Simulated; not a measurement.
**Cost against result**

The pair of NH$_{3}$ (SMILES N, atoms 1–4) and CH$_{3}$NO (SMILES NC=O, atoms 5–10), both closed shells, in one local arrangement (a lower one may exist), relaxed at PBE0-D4/def2-TZVP:

N1  (-0.014, 0.076, -1.944)
H2  (0.914, -0.224, -2.216)
H3  (-0.671, -0.405, -2.547)
H4  (-0.084, 1.064, -2.158)
N5  (-0.447, -0.400, 1.030)
C6  (0.369, 0.208, 1.907)
O7  (0.318, 0.108, 3.112)
H8  (-1.171, -0.998, 1.391)
H9  (-0.340, -0.268, 0.025)
H10  (1.127, 0.840, 1.401)
(Å)

Interaction energies are counterpoise-corrected; the time is that of the whole pair.

Program: an electronic-structure code. Basis: as named in each row. Cores are frozen in the correlated methods. B3LYP uses VWN-RPA correlation. Extrapolation: Hartree–Fock as exp(−7.88 √X), correlation as X^−2.97.

Times are rough, for one single point on 4 threads of a shared host (Intel Xeon 6975P-C).

The estimate by CCSD(T) at an estimated basis limit (MP2 extrapolated from triple and quadruple zeta, plus CCSD(T) − MP2 in triple zeta) is -0.290 eV.

```json
{"method": "HF", "basis": "STO-3G", "time (s)": "under 1", "interaction energy (eV)": "-0.178", "method less estimate": "0.111"}
{"method": "PBE-D4", "basis": "STO-3G", "time (s)": "under 1", "interaction energy (eV)": "-0.433", "method less estimate": "-0.144"}
{"method": "SPW92", "basis": "def2-SVP", "time (s)": "under 1", "interaction energy (eV)": "-0.491", "method less estimate": "-0.201"}
{"method": "B3LYP-D4", "basis": "6-31G", "time (s)": "under 1", "interaction energy (eV)": "-0.466", "method less estimate": "-0.177"}
{"method": "PBE-D4", "basis": "def2-SVP", "time (s)": "under 1", "interaction energy (eV)": "-0.378", "method less estimate": "-0.089"}
{"method": "PBE0-D4", "basis": "def2-SVP", "time (s)": "under 1", "interaction energy (eV)": "-0.376", "method less estimate": "-0.086"}
{"method": "revPBE-D4", "basis": "def2-TZVPPD", "time (s)": "under 1", "interaction energy (eV)": "-0.287", "method less estimate": "0.002"}
{"method": "BLYP-D4", "basis": "def2-TZVPPD", "time (s)": "1", "interaction energy (eV)": "-0.287", "method less estimate": "0.003"}
{"method": "PBE-D4", "basis": "def2-TZVPPD", "time (s)": "1", "interaction energy (eV)": "-0.318", "method less estimate": "-0.028"}
{"method": "B3LYP-D4", "basis": "def2-TZVPPD", "time (s)": "1", "interaction energy (eV)": "-0.301", "method less estimate": "-0.011"}
{"method": "wB97M-V", "basis": "def2-SVP", "time (s)": "1", "interaction energy (eV)": "-0.342", "method less estimate": "-0.052"}
{"method": "PBE0-D4", "basis": "def2-TZVPPD", "time (s)": "1", "interaction energy (eV)": "-0.318", "method less estimate": "-0.028"}
{"method": "HSE06-D4", "basis": "def2-TZVPPD", "time (s)": "1", "interaction energy (eV)": "-0.317", "method less estimate": "-0.028"}
{"method": "CCSD(T)", "basis": "def2-SVP", "time (s)": "1", "interaction energy (eV)": "-0.263", "method less estimate": "0.027"}
{"method": "r2SCAN-D4", "basis": "def2-TZVPPD", "time (s)": "2", "interaction energy (eV)": "-0.298", "method less estimate": "-0.008"}
{"method": "B2PLYP", "basis": "def2-TZVPPD", "time (s)": "2", "interaction energy (eV)": "-0.265", "method less estimate": "0.025"}
{"method": "wB97X-V", "basis": "def2-TZVPPD", "time (s)": "2", "interaction energy (eV)": "-0.288", "method less estimate": "0.001"}
{"method": "B97M-V", "basis": "def2-TZVPPD", "time (s)": "3", "interaction energy (eV)": "-0.287", "method less estimate": "0.003"}
{"method": "wB97M-V", "basis": "def2-TZVPPD", "time (s)": "3", "interaction energy (eV)": "-0.287", "method less estimate": "0.003"}
{"method": "MP2", "basis": "def2-QZVPPD", "time (s)": "11", "interaction energy (eV)": "-0.286", "method less estimate": "0.004"}
{"method": "CCSD(T)", "basis": "def2-TZVPPD", "time (s)": "36", "interaction energy (eV)": "-0.273", "method less estimate": "0.016"}
```

No T1 diagnostic of these runs exceeds 0.017.
